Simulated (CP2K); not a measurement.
# B3LYP/def2-SVP run of C4H5N (3-butenenitrile)

What is the energy change on altering one bond length of C4H5N (3-butenenitrile) at B3LYP/def2-SVP? 

Program for the calculation: CP2K 2026.2.

## Step 1: The molecule

C4H5N: 10 atoms, total charge 0, spin state singlet. SMILES: `C=CCC#N`. The shape is that of a PBE0-D4/def2-TZVP optimisation. This is one conformer, not always the lowest.

Bond lengths: C1–C2 1.322 Å, C2–C3 1.502 Å, C3–C4 1.453 Å, C4–N5 1.149 Å, C1–H6 1.085 Å, C1–H7 1.083 Å, C2–H8 1.086 Å, C3–H9 1.096 Å, C3–H10 1.096 Å. Some angles: C1–C2–C3 125.6°, C2–C3–C4 113.9°, C3–C4–N5 179.2°, C1–C2–H8 120.3°, C3–C2–H8 114.1°, C2–C1–H6 121.8°, C2–C1–H7 120.8°, C2–C3–H9 110.1°, C2–C3–H10 110.1°, C4–C3–H9 108.3°.

## Step 2: The energy at B3LYP/def2-SVP

Contents of molecule.xyz:

```xyz
10

C     -1.129800    -0.688300    -0.726400
C     -0.331500    -0.736700     0.326700
C      0.719500     0.278700     0.674500
C      0.811600     1.377200    -0.272100
N      0.873900     2.238900    -1.029700
H     -1.078900     0.123300    -1.444900
H     -1.863000    -1.465500    -0.902800
H     -0.403000    -1.561200     1.030500
H      0.524400     0.697000     1.668600
H      1.702000    -0.202800     0.738800
```

Contents of job.inp:

```
&GLOBAL
  PROJECT job
  RUN_TYPE ENERGY
  PRINT_LEVEL MEDIUM
&END GLOBAL
&FORCE_EVAL
  METHOD QUICKSTEP
  &DFT
    BASIS_SET_FILE_NAME ./def2_svp.basis
    POTENTIAL_FILE_NAME POTENTIAL
    # Quickstep
    &QS
      METHOD GAPW
      EPS_DEFAULT 1.0E-10
    &END QS
    # real-space grids
    &MGRID
      CUTOFF 280
      REL_CUTOFF 50
      NGRIDS 4
    &END MGRID
    &POISSON
      PERIODIC NONE
      POISSON_SOLVER MULTIPOLE
    &END POISSON
    &SCF
      SCF_GUESS ATOMIC
      EPS_SCF 1.0E-07
      MAX_SCF 100
      ADDED_MOS 10
      &DIAGONALIZATION
        ALGORITHM STANDARD
      &END DIAGONALIZATION
      &MIXING
        METHOD DIRECT_P_MIXING
        ALPHA 0.4
      &END MIXING
    &END SCF
    # exchange and correlation
    &XC
      &XC_FUNCTIONAL
        &HYB_GGA_XC_B3LYP
        &END HYB_GGA_XC_B3LYP
      &END XC_FUNCTIONAL
      # exact exchange
      &HF
        FRACTION 0.2
        &SCREENING
          EPS_SCHWARZ 1.0E-10
        &END SCREENING
        &MEMORY
          MAX_MEMORY 1050
        &END MEMORY
      &END HF
    &END XC
    &PRINT
      &MOMENTS
        PERIODIC F
        REFERENCE COM
        MAX_MOMENT 1
      &END MOMENTS
      &MO ON
        ENERGIES T
        OCCUPATION_NUMBERS T
        NDIGITS 6
        &EACH
          QS_SCF 0
        &END EACH
        ADD_LAST NUMERIC
      &END MO
      &LOWDIN ON
      &END LOWDIN
      &HIRSHFELD OFF
      &END HIRSHFELD
    &END PRINT
  &END DFT
  # structure
  &SUBSYS
    &CELL
      ABC 10.6 10.8 10.1
      PERIODIC NONE
    &END CELL
    &TOPOLOGY
      COORD_FILE_NAME molecule.xyz
      COORD_FILE_FORMAT XYZ
      &CENTER_COORDINATES
      &END CENTER_COORDINATES
    &END TOPOLOGY
    &KIND C
      BASIS_SET def2-SVP
      POTENTIAL ALL
      LEBEDEV_GRID 194
      RADIAL_GRID 100
    &END KIND
    &KIND N
      BASIS_SET def2-SVP
      POTENTIAL ALL
      LEBEDEV_GRID 194
      RADIAL_GRID 100
    &END KIND
    &KIND H
      BASIS_SET def2-SVP
      POTENTIAL ALL
      LEBEDEV_GRID 194
      RADIAL_GRID 100
    &END KIND
  &END SUBSYS
&END FORCE_EVAL
```

Run with:

```bash
$ OMP_NUM_THREADS=1 cp2k.psmp -i job.inp -o job.out
```

The log of the run (excerpt; [...] marks lines left out):

```text
CP2K| version string:                                       CP2K version 2026.2
[...]
 GLOBAL| Method name                                                        CP2K
[...]
 GLOBAL| Run type                                                         ENERGY
[...]
 DFT| Spin restricted Kohn-Sham (RKS) calculation                            RKS
 DFT| Multiplicity                                                             1
[...]
 DFT| Charge                                                                   0
[...]
 FUNCTIONAL| HYB_GGA_XC_B3LYP:
[...]
 QS| Method:                                                                GAPW
[...]
 QS| Density cutoff [a.u.]:                                                140.0
[...]
 QS| Relative density cutoff [a.u.]:                                        25.0
[...]
                             - Atoms:                                         10
[...]
                             - Spherical basis functions:                     95
[...]
 Number of electrons:                                                         36
[...]
     1 P_Mix/Diag. 0.40E+00   10.7     0.71068943      -210.9446282642 -2.11E+02
[...]
    17 DIIS/Diag.  0.37E-06    3.2     0.00000009      -209.9874665675 -8.53E-14
  *** SCF run converged in    17 steps ***
[...]
  Overlap energy of the core charge distribution:               0.00004272524045
  Self energy of the core charge distribution:               -171.30293301373641
  Core Hamiltonian energy:                                    -34.13608006149149
  Hartree energy:                                              67.08471244373604
  Exchange-correlation energy:                                -10.13992167462178
  Hartree-Fock Exchange energy:                                -5.80160414381405
[...]
                     Mulliken Population Analysis
 #  Atom  Element  Kind  Atomic population                           Net charge
       1     C        1          5.978416                              0.021584
       2     C        1          6.144932                             -0.144932
       3     C        1          5.767799                              0.232201
       4     C        1          6.327369                             -0.327369
       5     N        2          6.954438                              0.045562
       6     H        3          0.966439                              0.033561
       7     H        3          0.974915                              0.025085
       8     H        3          0.986599                              0.013401
       9     H        3          0.949315                              0.050685
      10     H        3          0.949778                              0.050222
 # Total charge                             36.000000                 -0.000000
[...]
  Dipole moment [Debye]
    X= -0.2604036E+00 Y= -0.2766538E+01 Z=  0.2340246E+01  Total=      3.6329458
 ENERGY| Total FORCE_EVAL ( QS ) energy [hartree]           -209.987466567495431
[...]
```

It took 74 s on 1 thread of AMD EPYC (Zen 3), shared host; peak memory 0.75 GiB.

## Step 3: The distorted shape

Contents of mol.inp:

```
&GLOBAL
   PROJECT mol
   RUN_TYPE ENERGY
   PRINT_LEVEL MEDIUM
&END GLOBAL
&FORCE_EVAL
   METHOD Quickstep
   &DFT
      BASIS_SET_FILE_NAME ./def2_svp.basis
      POTENTIAL_FILE_NAME POTENTIAL
      &QS
         METHOD GAPW
         EPS_DEFAULT 1.0E-10
      &END QS
      &MGRID
         CUTOFF 280
         REL_CUTOFF 50
         NGRIDS 4
      &END MGRID
      &POISSON
         PERIODIC NONE
         POISSON_SOLVER MULTIPOLE
      &END POISSON
      &SCF
         SCF_GUESS ATOMIC
         EPS_SCF 1.0E-07
         MAX_SCF 100
         ADDED_MOS 3
         &DIAGONALIZATION
            ALGORITHM STANDARD
         &END DIAGONALIZATION
         &MIXING
            METHOD DIRECT_P_MIXING
            ALPHA 0.4
         &END MIXING
      &END SCF
      &XC
         &XC_FUNCTIONAL
            &HYB_GGA_XC_B3LYP
            &END HYB_GGA_XC_B3LYP
         &END XC_FUNCTIONAL
         &HF
            FRACTION 0.2
            &SCREENING
               EPS_SCHWARZ 1.0E-10
            &END SCREENING
            &MEMORY
               MAX_MEMORY 1050
            &END MEMORY
         &END HF
      &END XC
      &PRINT
         &MOMENTS
            PERIODIC F
            REFERENCE COM
            MAX_MOMENT 1
         &END MOMENTS
         &MO ON
            ENERGIES T
            OCCUPATION_NUMBERS T
            NDIGITS 6
            &EACH
               QS_SCF 0
            &END EACH
            ADD_LAST NUMERIC
         &END MO
         &LOWDIN ON
         &END LOWDIN
         &HIRSHFELD OFF
         &END HIRSHFELD
         &MO_MOLDEN ON
            NDIGITS 8
         &END MO_MOLDEN
      &END PRINT
   &END DFT
   &SUBSYS
      &CELL
         ABC 10.6 10.8 10.3
         PERIODIC NONE
      &END CELL
      &COORD
         C      4.250700     4.372850     4.419531
         C      5.049000     4.324450     5.472631
         C      6.100000     5.339850     5.820431
         C      6.192100     6.438350     4.873831
         N      6.254400     7.300050     4.116231
         H      4.316871     5.427944     3.485469
         H      3.517500     3.595650     4.243131
         H      4.977500     3.499950     6.176431
         H      5.904900     5.758150     6.814531
         H      7.082500     4.858350     5.884731
      &END COORD
      &KIND C
         BASIS_SET def2-SVP
         POTENTIAL ALL
         LEBEDEV_GRID 194
         RADIAL_GRID 100
      &END KIND
      &KIND N
         BASIS_SET def2-SVP
         POTENTIAL ALL
         LEBEDEV_GRID 194
         RADIAL_GRID 100
      &END KIND
      &KIND H
         BASIS_SET def2-SVP
         POTENTIAL ALL
         LEBEDEV_GRID 194
         RADIAL_GRID 100
      &END KIND
   &END SUBSYS
&END FORCE_EVAL
```

Run with:

```bash
$ OMP_NUM_THREADS=1 cp2k.psmp -i mol.inp > mol.out 2>&1
```

The log of the run (excerpt; [...] marks lines left out):

```text
CP2K| version string:                                       CP2K version 2026.2
[...]
 GLOBAL| Method name                                                        CP2K
[...]
 GLOBAL| Run type                                                         ENERGY
[...]
 DFT| Spin restricted Kohn-Sham (RKS) calculation                            RKS
 DFT| Multiplicity                                                             1
[...]
 DFT| Charge                                                                   0
[...]
 FUNCTIONAL| HYB_GGA_XC_B3LYP:
[...]
 QS| Method:                                                                GAPW
[...]
 QS| Density cutoff [a.u.]:                                                140.0
[...]
 QS| Relative density cutoff [a.u.]:                                        25.0
[...]
                             - Atoms:                                         10
[...]
                             - Spherical basis functions:                     95
[...]
 Number of electrons:                                                         36
[...]
     1 P_Mix/Diag. 0.40E+00   10.6     0.70611631      -210.8339886179 -2.11E+02
[...]
    17 DIIS/Diag.  0.14E-06    3.6     0.00000009      -209.9505033918 -3.98E-13
  *** SCF run converged in    17 steps ***
[...]
  Overlap energy of the core charge distribution:               0.00004173042701
  Self energy of the core charge distribution:               -171.30293301373641
  Core Hamiltonian energy:                                    -34.36147779134895
  Hartree energy:                                              67.27402156574109
  Exchange-correlation energy:                                -10.07088401551653
  Hartree-Fock Exchange energy:                                -5.78130291200702
[...]
  Dipole moment [Debye]
    X= -0.2360017E+00 Y= -0.2824002E+01 Z=  0.2424609E+01  Total=      3.7295327
 ENERGY| Total FORCE_EVAL ( QS ) energy [hartree]           -209.950503391838794
[...]
```

Run time: 71 s. Hardware: 1 thread of AMD EPYC (Zen 3), shared host; peak memory 0.75 GiB.

## Step 4: What came out

At B3LYP/def2-SVP:

```
                                                         quantity          value
                                        first shape: total energy  -209.98747 Eh
                                       first shape: dipole moment         3.63 D
                                         first shape: HOMO energy       -7.75 eV
                                         first shape: LUMO energy       -0.14 eV
                                       first shape: HOMO–LUMO gap        7.61 eV
                                    distorted shape: total energy  -209.95050 Eh
                                   distorted shape: dipole moment         3.73 D
                                     distorted shape: HOMO energy       -7.78 eV
                                     distorted shape: LUMO energy       -0.12 eV
                                   distorted shape: HOMO–LUMO gap        7.66 eV
energy change with the C1–H6 bond stretched from 1.085 to 1.411 Å       1.006 eV
```

**Reading.** With the C1–H6 bond stretched from 1.085 to 1.411 Å the energy rises by 1.01 eV (23 kcal/mol). The first shape isn't relaxed at this level, so the change isn't measured from a minimum.
